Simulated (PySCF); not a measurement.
Molecule: Isoxazole (SMILES c1cnoc1).

Geometry:
| atom | x (Å) | y (Å) | z (Å) |
| --- | --- | --- | --- |
| C1 | 0.750 | -0.208 | 0.103 |
| C2 | -0.448 | -0.924 | 0.373 |
| N3 | -1.510 | -0.228 | 0.061 |
| O4 | -1.048 | 0.959 | -0.420 |
| C5 | 0.284 | 0.970 | -0.395 |
| H6 | 1.780 | -0.519 | 0.254 |
| H7 | -0.571 | -1.926 | 0.784 |
| H8 | 0.764 | 1.876 | -0.760 |

Geometry PBE0-D3(BJ)/def2-SVP throughout; GIAO in PySCF, gas phase, one conformer, non-relativistic; equivalent atoms averaged; basis pcSseg-2.

(1) How do the absolute shieldings σ depend on the functional? (ppm; last column core-seconds on shared hosts with different chips, so compare them loosely)

(2) Which nucleus moves most, in ppm?

Answers

(1) 
| functional | kind | C5 | C2 | C1 | N3 | O4 | H8 | H7 | H6 | core-s |
| --- | --- | --- | --- | --- | --- | --- | --- | --- | --- | --- |
| HF | Hartree–Fock | 18.2 | 25.8 | 85.4 | -172.6 | -53.8 | 23.00 | 23.07 | 25.32 | 7.6 |
| LDA | LDA | 13.4 | 23.4 | 65.6 | -164.6 | -96.3 | 22.33 | 22.61 | 24.24 | 20 |
| PBE | GGA | 17.7 | 27.2 | 69.8 | -156.2 | -89.6 | 22.75 | 23.06 | 24.75 | 25 |
| BLYP | GGA | 12.5 | 22.1 | 65.7 | -165.6 | -94.4 | 22.97 | 23.30 | 24.99 | 24 |
| BP86 | GGA | 17.6 | 27.1 | 69.6 | -155.9 | -88.7 | 22.82 | 23.13 | 24.82 | 24 |
| OPBE | GGA | 28.2 | 37.0 | 78.2 | -135.4 | -73.0 | 22.73 | 23.04 | 24.75 | 25 |
| KT2 | GGA | 28.3 | 38.6 | 80.6 | -137.8 | -74.9 | 22.73 | 23.11 | 24.82 | 24 |
| KT3 | GGA | 28.8 | 38.2 | 80.5 | -135.6 | -70.7 | 22.91 | 23.28 | 25.02 | 20 |
| B97-D | GGA | 21.0 | 30.0 | 72.8 | -148.2 | -78.8 | 22.99 | 23.32 | 25.03 | 24 |
| B3LYP | global hybrid | 12.6 | 22.1 | 68.5 | -170.6 | -90.6 | 22.91 | 23.18 | 24.96 | 14 |
| PBE0 | global hybrid | 17.7 | 27.1 | 73.3 | -162.2 | -84.9 | 22.72 | 22.96 | 24.76 | 14 |
| mPW1PW91 | global hybrid | 16.7 | 26.1 | 72.4 | -164.3 | -85.8 | 22.78 | 23.02 | 24.83 | 14 |
| WP04 | global hybrid | 3.6 | 12.4 | 59.8 | -181.5 | -90.5 | 23.30 | 23.51 | 25.33 | 21 |
| B97-2 | global hybrid | 20.2 | 29.3 | 74.9 | -155.3 | -78.7 | 22.87 | 23.13 | 24.93 | 20 |
| BHandHLYP | global hybrid | 13.4 | 22.5 | 73.7 | -175.6 | -81.2 | 22.87 | 23.06 | 24.99 | 19 |
| CAM-B3LYP | range-separated hybrid | 11.7 | 21.4 | 69.8 | -171.1 | -83.7 | 22.82 | 23.06 | 24.85 | 26 |
| wB97X-D | range-separated hybrid | 15.6 | 24.9 | 72.2 | -165.2 | -82.4 | 22.85 | 23.07 | 24.88 | 27 |
| LC-wPBE | range-separated hybrid | 14.1 | 23.8 | 72.6 | -160.2 | -69.5 | 22.82 | 23.02 | 24.80 | 39 |

(2) N3 (pyridine-type nitrogen of an azole): from -181.5 ppm with WP04 to -135.4 ppm with OPBE. The smallest spread is 0.90 ppm, at H7. Proton shifts span only some 12 ppm, so a few tenths of a ppm matter as much there as several ppm in carbon.

Hardware used for the timed runs behind this: one thread of Intel Xeon Platinum 8488C (where recorded). Some machines were shared with other jobs.
